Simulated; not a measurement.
## Molecular dynamics of CH6AlN

input.yaml

```yaml
crystal:
  periodic: [false, false, false]
  atoms:
    - { symbol: Al, position_ang: [-1.052887, -0.34928, -0.460543] }
    - { symbol: C, position_ang: [0.484094, 0.523736, 0.851542] }
    - { symbol: "N", position_ang: [0.206208, -0.850233, -1.505901] }
    - { symbol: H, position_ang: [0.716443, -0.101432, -0.264857] }
    - { symbol: H, position_ang: [-2.490194, -0.090809, 0.185998] }
    - { symbol: H, position_ang: [0.189603, -0.046922, 1.757586] }
    - { symbol: H, position_ang: [1.56864, 0.732585, 0.962899] }
    - { symbol: H, position_ang: [-0.009481, 1.519683, 0.860164] }
    - { symbol: H, position_ang: [0.387673, -1.337328, -2.386888] }
magnetization:
  spin_polarized: true
basis:
  gaussian: { orbitals: def2-SVP }
hamiltonian:
  xc: pbe
md:
  timestep: 0.5
  n_steps: 200
  ensemble: nve
  temperature: 100.0
  initial_velocities: maxwell_boltzmann
  seed: 8823
```

Launched with:

```bash
$ dft run input.yaml --threads 2 --pin off --max-ram 3072MiB --backend cpu --events-out ev --progress --plain --runs-dir out
```

It starts at the highest image of a converged band. Of that band: A structure lower than the first end lies on the path between it and the top, so the climb from that side starts below the end, which may itself be a saddle point or a shallow side well. Neighbouring images differ by up to 2.5 eV, so the band resolves the path poorly. A vibrational analysis at the climbing image gives one clearly imaginary mode, 973i cm⁻¹: a first-order saddle point.

Output, in part (one step line in 7, the closing report, with atoms numbered from 0):

```
md step     0: t =     0.00 fs  T =   100.0 K  F+E_penalty+E_count = -9208.44414160 eV  E_kin = 0.090482 eV  conserved = -9208.35365960 eV  (30 SCF iters)
md step     7: t =     3.50 fs  T =    76.5 K  F+E_penalty+E_count = -9208.42275416 eV  E_kin = 0.069219 eV  conserved = -9208.35353550 eV  (32 SCF iters)
md step    14: t =     7.00 fs  T =    59.8 K  F+E_penalty+E_count = -9208.40762356 eV  E_kin = 0.054144 eV  conserved = -9208.35347986 eV  (32 SCF iters)
md step    21: t =    10.50 fs  T =   105.3 K  F+E_penalty+E_count = -9208.44852497 eV  E_kin = 0.095259 eV  conserved = -9208.35326558 eV  (32 SCF iters)
md step    28: t =    14.00 fs  T =   489.3 K  F+E_penalty+E_count = -9208.79510068 eV  E_kin = 0.442754 eV  conserved = -9208.35234621 eV  (30 SCF iters)
md step    35: t =    17.50 fs  T =  1173.6 K  F+E_penalty+E_count = -9209.41514312 eV  E_kin = 1.061928 eV  conserved = -9208.35321518 eV  (28 SCF iters)
md step    42: t =    21.00 fs  T =  1571.7 K  F+E_penalty+E_count = -9209.77769840 eV  E_kin = 1.422106 eV  conserved = -9208.35559240 eV  (29 SCF iters)
md step    49: t =    24.50 fs  T =  1734.6 K  F+E_penalty+E_count = -9209.92275331 eV  E_kin = 1.569471 eV  conserved = -9208.35328255 eV  (31 SCF iters)
md step    56: t =    28.00 fs  T =  2130.2 K  F+E_penalty+E_count = -9210.27738923 eV  E_kin = 1.927450 eV  conserved = -9208.34993883 eV  (30 SCF iters)
md step    63: t =    31.50 fs  T =  2241.6 K  F+E_penalty+E_count = -9210.38415718 eV  E_kin = 2.028271 eV  conserved = -9208.35588623 eV  (30 SCF iters)
md step    70: t =    35.00 fs  T =  1698.2 K  F+E_penalty+E_count = -9209.89115562 eV  E_kin = 1.536543 eV  conserved = -9208.35461253 eV  (30 SCF iters)
md step    77: t =    38.50 fs  T =  1387.7 K  F+E_penalty+E_count = -9209.60569855 eV  E_kin = 1.255635 eV  conserved = -9208.35006381 eV  (29 SCF iters)
md step    84: t =    42.00 fs  T =  1164.0 K  F+E_penalty+E_count = -9209.40646963 eV  E_kin = 1.053231 eV  conserved = -9208.35323899 eV  (30 SCF iters)
md step    91: t =    45.50 fs  T =  1458.2 K  F+E_penalty+E_count = -9209.67512167 eV  E_kin = 1.319392 eV  conserved = -9208.35573006 eV  (30 SCF iters)
md step    98: t =    49.00 fs  T =  1574.9 K  F+E_penalty+E_count = -9209.77339725 eV  E_kin = 1.424984 eV  conserved = -9208.34841307 eV  (28 SCF iters)
md step   105: t =    52.50 fs  T =  2118.4 K  F+E_penalty+E_count = -9210.27073663 eV  E_kin = 1.916750 eV  conserved = -9208.35398704 eV  (30 SCF iters)
md step   112: t =    56.00 fs  T =  2380.8 K  F+E_penalty+E_count = -9210.51471918 eV  E_kin = 2.154161 eV  conserved = -9208.36055775 eV  (29 SCF iters)
md step   119: t =    59.50 fs  T =  2104.7 K  F+E_penalty+E_count = -9210.26662985 eV  E_kin = 1.904393 eV  conserved = -9208.36223714 eV  (30 SCF iters)
md step   126: t =    63.00 fs  T =  2008.9 K  F+E_penalty+E_count = -9210.17069931 eV  E_kin = 1.817683 eV  conserved = -9208.35301597 eV  (29 SCF iters)
md step   133: t =    66.50 fs  T =  2357.2 K  F+E_penalty+E_count = -9210.49738130 eV  E_kin = 2.132874 eV  conserved = -9208.36450712 eV  (29 SCF iters)
md step   140: t =    70.00 fs  T =  1897.3 K  F+E_penalty+E_count = -9210.07737845 eV  E_kin = 1.716697 eV  conserved = -9208.36068156 eV  (29 SCF iters)
md step   147: t =    73.50 fs  T =   990.9 K  F+E_penalty+E_count = -9209.24850483 eV  E_kin = 0.896581 eV  conserved = -9208.35192371 eV  (31 SCF iters)
md step   154: t =    77.00 fs  T =  1390.8 K  F+E_penalty+E_count = -9209.62109062 eV  E_kin = 1.258392 eV  conserved = -9208.36269846 eV  (30 SCF iters)
md step   161: t =    80.50 fs  T =  1071.5 K  F+E_penalty+E_count = -9209.32906491 eV  E_kin = 0.969489 eV  conserved = -9208.35957580 eV  (31 SCF iters)
md step   168: t =    84.00 fs  T =   804.1 K  F+E_penalty+E_count = -9209.07935323 eV  E_kin = 0.727610 eV  conserved = -9208.35174348 eV  (32 SCF iters)
md step   175: t =    87.50 fs  T =  1745.7 K  F+E_penalty+E_count = -9209.93700684 eV  E_kin = 1.579526 eV  conserved = -9208.35748123 eV  (31 SCF iters)
md step   182: t =    91.00 fs  T =  1953.9 K  F+E_penalty+E_count = -9210.12601053 eV  E_kin = 1.767899 eV  conserved = -9208.35811197 eV  (31 SCF iters)
md step   189: t =    94.50 fs  T =  1646.1 K  F+E_penalty+E_count = -9209.84196342 eV  E_kin = 1.489420 eV  conserved = -9208.35254318 eV  (29 SCF iters)
md step   196: t =    98.00 fs  T =  1996.9 K  F+E_penalty+E_count = -9210.16500566 eV  E_kin = 1.806795 eV  conserved = -9208.35821032 eV  (28 SCF iters)
md step   200: t =   100.00 fs  T =  1784.7 K  F+E_penalty+E_count = -9209.97554811 eV  E_kin = 1.614836 eV  conserved = -9208.36071178 eV  (29 SCF iters)
Total energy: -9209.97558635 eV, -338.4603600527 hartree
Atom 0 at    -0.515393    -0.252879    -0.394561 Å, force    -1.617181     0.198299     0.713264 eV/Å
Atom 1 at    -0.122091     0.732353     1.258883 Å, force     0.869713    -0.277054    -0.706904 eV/Å
Atom 2 at    -0.096085    -1.146142    -1.847517 Å, force    -0.810356     1.678501     2.549021 eV/Å
Atom 3 at     0.475997    -1.590775    -2.464440 Å, force     2.279145    -1.428219    -2.465292 eV/Å
Atom 4 at    -2.074059    -0.563139    -0.754108 Å, force    -0.344361     0.588456     0.480471 eV/Å
Atom 5 at    -0.369490     0.027759     2.083631 Å, force     0.318416     0.260517     0.129529 eV/Å
Atom 6 at     0.964457     0.939422     1.141920 Å, force     0.146392    -0.081087     0.775696 eV/Å
Atom 7 at    -0.604415     1.715330     1.416168 Å, force    -0.316484    -0.149954    -0.177314 eV/Å
Atom 8 at    -0.993400    -0.807119    -2.181142 Å, force    -0.525286    -0.789460    -1.298472 eV/Å
Dipole moment:     0.388800     0.034703    -0.054592 e Å
```

The run went to its last step. The conserved energy stayed within 1.4 meV per atom of its start (net change -0.78 meV per atom), so the integration is sound. The kinetic energy rose, since the run started high on the potential surface and went downhill. A run of 0.1 ps of so small a system gives no equilibrium averages. The orbitals stay closed-shell, which can raise the energy where a bond breaks towards radicals; this wasn't checked here.

Between its relaxed ends the band would form C2–H4 and break Al1–C2, N3–H4. These pairs go: C2–H4 1.30 → 4.43 Å, Al1–C2 2.20 → 1.96 Å, N3–H4 1.54 → 0.95 Å. In the last frame they stand as before the step (other bonds may differ from the relaxed reactants and products). Also parted: Al1–H4 1.80 → 2.66 Å. It ends as one piece, CH6AlN. Pairs count as bonded within 1.25 times the sum of covalent radii (0.12 Å more for H–H).

Last frame:

```xyz
9
Properties=species:S:1:pos:R:3
Al -0.515 -0.253 -0.395
C -0.122 0.732 1.259
N -0.096 -1.146 -1.847
H 0.476 -1.591 -2.464
H -2.074 -0.563 -0.754
H -0.369 0.028 2.084
H 0.965 0.939 1.142
H -0.604 1.715 1.416
H -0.993 -0.807 -2.181
```

The run took 4.2 min on 2 threads of Arm Neoverse V2, with other jobs on the host, peak memory 0.17 GiB.
